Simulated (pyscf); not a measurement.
Thermochemistry of product channels of orthosilicic acid (HO–Si(OH)(OH)–OH) + trifluoromethyl (F–C•(F)–F) on the doublet surface, in eV, from ωB97M-D3(BJ)/def2-TZVP energies (ideal gas, 1 atm, RRHO with modes under 100 cm⁻¹ raised to 100, one conformer, R ln 2 for chiral ones without a mode under 150 cm⁻¹). Optimised with ωB97X-D3(BJ)/def2-SVP in PySCF.

```tsv
products	ΔE	ΔH(298 K)	ΔG(900 K)	ΔG(1200 K)
HO–Si(OH)(OH)–O–C(F)(F)–F + H atom (H•)	+0.29	+0.13	+0.68	+0.82
HO–Si(OH)(OH)–C(F)(F)–F + hydroxyl (OH•)	+1.95	+1.88	+2.01	+2.03
```

These are energies of the channels, which say nothing of barriers. Left out: orbital degeneracy and the spin-orbit lowering of OH.
